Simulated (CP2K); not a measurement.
# A workflow on COF2 (carbonyl fluoride)

We compute the excited states (SVWN5/TZV2P-MOLOPT-PBE-GTH), then the excited states (SVWN5/TZV2P-MOLOPT-PBE-GTH), then the excited states (SVWN5/TZV2P-MOLOPT-PBE-GTH), then the excited states (SVWN5/TZV2P-MOLOPT-PBE-GTH) of COF2 (carbonyl fluoride). The setting varied is the cutoff. 

The results are computed with CP2K 2026.2.

4 further runs of the same task are left out: 4 set aside as unsound or not needed.

## (1) Starting point

COF2 has 4 atoms, charge 0, and is taken as a singlet. As SMILES, `O=C(F)F`. The coordinates come from a GFN2-xTB relaxation.

Bond lengths: O1–C2 1.159 Å, C2–F3 1.317 Å, C2–F4 1.317 Å. Angles: O1–C2–F3 126.8°, O1–C2–F4 126.7°, F3–C2–F4 106.5°.

## (2) The vertical excitations at SVWN5/TZV2P-MOLOPT-PBE-GTH (core potential, dipole form LENGTH) (run 5)

Input file qs.inp:

```
&GLOBAL
   PROJECT qs
   RUN_TYPE ENERGY
   PRINT_LEVEL MEDIUM
&END GLOBAL

&FORCE_EVAL
   METHOD QS
   &DFT
      BASIS_SET_FILE_NAME BASIS_MOLOPT_UZH
      POTENTIAL_FILE_NAME POTENTIAL_UZH
      ! Quickstep
      &QS
         METHOD GPW
         EPS_DEFAULT 1.0E-10
      &END QS
      ! plane-wave cutoff in Ry
      &MGRID
         CUTOFF 350
         REL_CUTOFF 50
         NGRIDS 4
      &END MGRID
      &POISSON
         PERIODIC NONE
         POISSON_SOLVER WAVELET
      &END POISSON
      ! SCF settings
      &SCF
         SCF_GUESS ATOMIC
         EPS_SCF 1.0E-06
         MAX_SCF 100
         &DIAGONALIZATION
            ALGORITHM STANDARD
         &END DIAGONALIZATION
         &MIXING
            METHOD DIRECT_P_MIXING
            ALPHA 0.4
         &END MIXING
      &END SCF
      ! exchange and correlation
      &XC
         &XC_FUNCTIONAL
            &LDA_X
            &END LDA_X
            &LDA_C_VWN
            &END LDA_C_VWN
         &END XC_FUNCTIONAL
      &END XC
      &PRINT
         &MOMENTS
            PERIODIC F
            REFERENCE COM
            MAX_MOMENT 1
         &END MOMENTS
         &MO ON
            ENERGIES T
            OCCUPATION_NUMBERS T
            NDIGITS 6
            &EACH
               QS_SCF 0
            &END EACH
            ADD_LAST NUMERIC
         &END MO
         &HIRSHFELD OFF
         &END HIRSHFELD
      &END PRINT
   &END DFT
   &SUBSYS
      &CELL
         ABC 9.1 9.1 9.1
         PERIODIC NONE
      &END CELL
      &COORD
         O     -1.243810    -0.157330     0.153910
         C     -0.102510    -0.013170     0.012900
         F      0.851050    -0.823360     0.422470
         F      0.495270     0.993860    -0.589280
      &END COORD
      &TOPOLOGY
         &CENTER_COORDINATES
         &END CENTER_COORDINATES
      &END TOPOLOGY
      &KIND O
         BASIS_SET TZV2P-MOLOPT-PBE-GTH-q6
         POTENTIAL GTH-PBE-q6
      &END KIND
      &KIND C
         BASIS_SET TZV2P-MOLOPT-PBE-GTH-q4
         POTENTIAL GTH-PBE-q4
      &END KIND
      &KIND F
         BASIS_SET TZV2P-MOLOPT-PBE-GTH-q7
         POTENTIAL GTH-PBE-q7
      &END KIND
   &END SUBSYS
   &PROPERTIES
      &TDDFPT
         NSTATES 4
         MAX_ITER 50
         CONVERGENCE [eV] 1.0E-04
         &DIPOLE_MOMENTS
            DIPOLE_FORM LENGTH
         &END DIPOLE_MOMENTS
      &END TDDFPT
   &END PROPERTIES
&END FORCE_EVAL
```

Command:

```sh
OMP_NUM_THREADS=2 cp2k.psmp -i qs.inp > qs.out 2>&1
```

Output:

```text
CP2K| version string:                                       CP2K version 2026.2
 CP2K| Input file name                                                    qs.inp

 GLOBAL| Basis set file name                                    BASIS_MOLOPT_UZH
 GLOBAL| Potential file name                                       POTENTIAL_UZH
 GLOBAL| Coordinate file name                                      __STD_INPUT__
 GLOBAL| Method name                                                        CP2K
 GLOBAL| Project name                                                         qs
 GLOBAL| Run type                                                         ENERGY
 GLOBAL| FFT library                                                       FFTW3
 GLOBAL| Diagonalization library                                       ScaLAPACK
 GLOBAL| Global print level                                               MEDIUM
 GLOBAL| Total number of message passing processes                             1
 GLOBAL| Number of threads for this process                                    2
 GLOBAL| CPU model name                                                  UNKNOWN

 CELL| Volume [angstrom^3]:                                           753.571000
 CELL| Vector a [angstrom]:       9.100     0.000     0.000   |a| =     9.100000
 CELL| Vector b [angstrom]:       0.000     9.100     0.000   |b| =     9.100000
 CELL| Vector c [angstrom]:       0.000     0.000     9.100   |c| =     9.100000
 CELL| Angle (b,c), alpha [degree]:                                    90.000000
 CELL| Angle (a,c), beta  [degree]:                                    90.000000
 CELL| Angle (a,b), gamma [degree]:                                    90.000000
 CELL| Numerically orthorhombic:                                             YES
 CELL| Periodicity                                                          NONE

 GENERATE|  Preliminary Number of Bonds generated:                             0
 GENERATE|  Achieved consistency in connectivity generation.

 DFT| Spin restricted Kohn-Sham (RKS) calculation                            RKS
 DFT| Multiplicity                                                             1
 DFT| Number of spin states                                                    1
 DFT| Charge                                                                   0
 DFT| Self-interaction correction (SIC)                                       NO
 DFT| Cutoffs: density                                              1.000000E-10
 DFT|          gradient                                             1.000000E-10
 DFT|          tau                                                  1.000000E-10
 DFT|          cutoff_smoothing_range                               0.000000E+00
 DFT| XC density smoothing                                                  NONE
 DFT| XC derivatives                                                          PW

 FUNCTIONAL| LDA_X:
 FUNCTIONAL| {scale=1.000, spin-unpolarized}
 FUNCTIONAL| LDA_C_VWN:
 FUNCTIONAL| {scale=1.000, spin-unpolarized}

 QS| Method:                                                                 GPW
 QS| Density plane wave grid type                        NON-SPHERICAL FULLSPACE
 QS| Number of grid levels:                                                    4
 QS| Density cutoff [a.u.]:                                                175.0
 QS| Multi grid cutoff [a.u.]: 1) grid level                               175.0
 QS|                           2) grid level                                58.3
 QS|                           3) grid level                                19.4
 QS|                           4) grid level                                 6.5
 QS| Grid level progression factor:                                          3.0
 QS| Relative density cutoff [a.u.]:                                        25.0
 QS| Interaction thresholds: eps_pgf_orb:                                1.0E-05
 QS|                         eps_filter_matrix:                          0.0E+00
 QS|                         eps_core_charge:                            1.0E-12
 QS|                         eps_rho_gspace:                             1.0E-10
 QS|                         eps_rho_rspace:                             1.0E-10
 QS|                         eps_gvg_rspace:                             1.0E-05
 QS|                         eps_ppl:                                    1.0E-02
 QS|                         eps_ppnl:                                   1.0E-07

 ATOMIC KIND INFORMATION

  1. Atomic kind: O                                     Number of atoms:       1

     Orbital Basis Set                                   TZV2P-MOLOPT-PBE-GTH-q6

       Number of orbital shell sets:                                           1
       Number of orbital shells:                                               9
       Number of primitive Cartesian functions:                                5
       Number of Cartesian basis functions:                                   34
       Number of spherical basis functions:                                   29
       Norm type:                                                              2

       Atomic covalent radius [Angstrom]:                                  0.730

       Atomic van der Waals radius [Angstrom]:                             1.520

     GTH Potential information for                                    GTH-PBE-q6
       Gaussian exponent of the core charge distribution:               8.366479
       Electronic configuration (s p d ...):                       2   4   0   0

  2. Atomic kind: C                                     Number of atoms:       1

[... 113 lines left out ...]
  Step     Update method      Time    Convergence         Total energy    Change
[... 16 lines left out ...]
  *** SCF run converged in    14 steps ***
[... 8 lines left out ...]
  Core Hamiltonian energy:                                     51.92396222209695
  Hartree energy:                                              75.94184512409289
  Exchange-correlation energy:                                -14.18480523612220
[... 1 line left out ...]
  Total energy:                                               -69.89893889813804
[... 28 lines left out ...]
  Dipoles are based on the traditional operator.
  Dipole moment [Debye]
[... 19 lines left out ...]
 TDDFPT| Davidson iteration convergence                                0.367E-05
[... 22 lines left out ...]
          Step            Time         Convergence           Conv. states
[... 2 lines left out ...]
    State    Exc. energy (eV)      Convergence (eV)
[... 7 lines left out ...]
    State    Exc. energy (eV)      Convergence (eV)
[... 7 lines left out ...]
    State    Exc. energy (eV)      Convergence (eV)
[... 7 lines left out ...]
    State    Exc. energy (eV)      Convergence (eV)
[... 7 lines left out ...]
    State    Exc. energy (eV)      Convergence (eV)
[... 5 lines left out ...]
             5             1.2          1.6711E-02                      3

    State    Exc. energy (eV)      Convergence (eV)
        1       7.1397138            -3.3973E-11
        2       9.2703637            -2.1797E-08
        3       9.3718322            -7.3092E-10
        4      10.3455726            -2.7172E-02

             6             1.2          9.9855E-04                      3

    State    Exc. energy (eV)      Convergence (eV)
        1       7.1397138            -4.2748E-13
        2       9.2703637            -2.0496E-10
        3       9.3718322            -9.9771E-12
        4      10.1506809            -1.9489E-01

             7             1.2          7.1621E-03                      3

    State    Exc. energy (eV)      Convergence (eV)
        1       7.1397138            -1.2084E-14
        2       9.2703637            -3.4757E-12
        3       9.3718322            -2.4773E-13
        4      10.1398711            -1.0810E-02

             8             1.4          3.9725E-04                      3

    State    Exc. energy (eV)      Convergence (eV)
        1       7.1397138             0.0000E+00
        2       9.2703637            -1.9637E-14
        3       9.3718322            -7.5527E-15
        4      10.1396995            -1.7162E-04

             9             1.3          6.3071E-06                      3

    State    Exc. energy (eV)      Convergence (eV)
        1       7.1397138             3.0211E-15
        2       9.2703637            -1.3595E-14
        3       9.3718322            -3.0211E-15
        4      10.1396974            -2.1184E-06

            10             1.3          7.7849E-08                      4

 -------------------------------------------------------------------------------
 -  TDDFPT run converged in 10 iteration(s)
 -------------------------------------------------------------------------------

 R-TDDFPT states of multiplicity 1
 Transition dipoles calculated using length formulation

         State    Excitation        Transition dipole (a.u.)        Oscillator
         number   energy (eV)       x           y           z     strength (a.u.)
         ------------------------------------------------------------------------
 TDDFPT|      1       7.13971   7.7797E-05 -1.2677E-04  8.0155E-05   4.99343E-09
 TDDFPT|      2       9.27036   4.2677E-02 -2.1819E-01  1.2153E-01   1.45803E-02
 TDDFPT|      3       9.37183  -4.0733E-04 -6.4496E-05 -1.2049E-04   4.23849E-08
 TDDFPT|      4      10.13970   3.2182E-03  5.3638E-02  9.4818E-02   2.95069E-03

 TDDFPT : CheckSum E =   0.66511188E+00

 TDDFPT : CheckSum F =   0.14875905E-01

 -------------------------------------------------------------------------------
 -                            Excitation analysis                              -
 -------------------------------------------------------------------------------
        State             Occupied              Virtual             Excitation
        number             orbital              orbital             amplitude
 -------------------------------------------------------------------------------
             1   7.13971 eV
                                12                   13               0.999584
             2   9.27036 eV
                                12                   14              -0.986721
                                 8                   13              -0.150550
             3   9.37183 eV
                                10                   13              -0.999738
             4  10.13970 eV
                                 9                   13              -0.976408
                                 7                   13              -0.181969
                                11                   14              -0.102983
 -------------------------------------------------------------------------------

 -------------------------------------------------------------------------------
 -                            Natural Orbital analysis                         -
 -------------------------------------------------------------------------------
   STATE NR.      1             7.13971 eV
     Particle-Hole state: 1   Spin:1     Eigenvalue: 0.99945   Sum Eigv: 0.99945
   STATE NR.      2             9.27036 eV
     Particle-Hole state: 1   Spin:1     Eigenvalue: 0.97598   Sum Eigv: 0.97598
   STATE NR.      3             9.37183 eV
     Particle-Hole state: 1   Spin:1     Eigenvalue: 0.99965   Sum Eigv: 0.99965
   STATE NR.      4            10.13970 eV
     Particle-Hole state: 1   Spin:1     Eigenvalue: 0.98736   Sum Eigv: 0.98736
 -------------------------------------------------------------------------------

 ENERGY| Total FORCE_EVAL ( QS ) energy [hartree]            -69.898938898138042

 MEMORY| Estimated peak process memory [MiB]                                 588

 -------------------------------------------------------------------------------
 ----                             MULTIGRID INFO                            ----
 -------------------------------------------------------------------------------
 count for grid        1:          46335          cutoff [a.u.]          175.00
 count for grid        2:          17986          cutoff [a.u.]           58.33
 count for grid        3:           8922          cutoff [a.u.]           19.44
 count for grid        4:            433          cutoff [a.u.]            6.48
 total gridlevel count  :          73676

 -------------------------------------------------------------------------------
 -                                                                             -
 -                                T I M I N G                                  -
 -                                                                             -
 -------------------------------------------------------------------------------
 SUBROUTINE                       CALLS  ASD         SELF TIME        TOTAL TIME
                                MAXIMUM       AVERAGE  MAXIMUM  AVERAGE  MAXIMUM
 CP2K                                 1  1.0    0.065    0.065   19.073   19.073
 qs_energies                          1  2.0    0.000    0.000   18.727   18.727
 qs_energies_properties               1  3.0    0.000    0.000   12.814   12.814
 tddfpt                               1  4.0    0.000    0.000   12.814   12.814
 tddfpt_energies                      1  5.0    0.000    0.000   12.806   12.806
 tddfpt_davidson_solver               1  6.0    0.001    0.001   12.597   12.597
 tddfpt_compute_Aop_evects           10  7.0    0.000    0.000   12.540   12.540
 fhxc_kernel                         10  8.0    0.001    0.001   12.517   12.517
 pw_poisson_solve                    54  9.5    0.410    0.410   10.729   10.729
 tddfpt_apply_coulomb                40  9.0    0.000    0.000    8.348    8.348
 ps_wavelet_solve                    54 10.5    7.121    7.121    7.176    7.176
 fft_wrap_pw1pw2                    659 10.7    0.010    0.010    6.417    6.417
 fft_wrap_pw1pw2_180                329 11.5    0.084    0.084    6.088    6.088
 scf_env_do_scf                       1  3.0    0.000    0.000    5.776    5.776
 scf_env_do_scf_inner_loop           14  4.0    0.001    0.001    5.776    5.776
 -------------------------------------------------------------------------------

 -------------------------------------------------------------------------------
```

Wall time 20 s (2 threads of Arm Neoverse V1, shared host); peak memory 0.61 GiB.

The roots found:

| excited state | energy (eV) | strength |
| --- | --- | --- |
| 1 | 7.140 | 0.0000 |
| 2 | 9.270 | 0.0146 |
| 3 | 9.372 | 0.0000 |
| 4 | 10.140 | 0.0030 |

(Continued in part 2 of 3.)
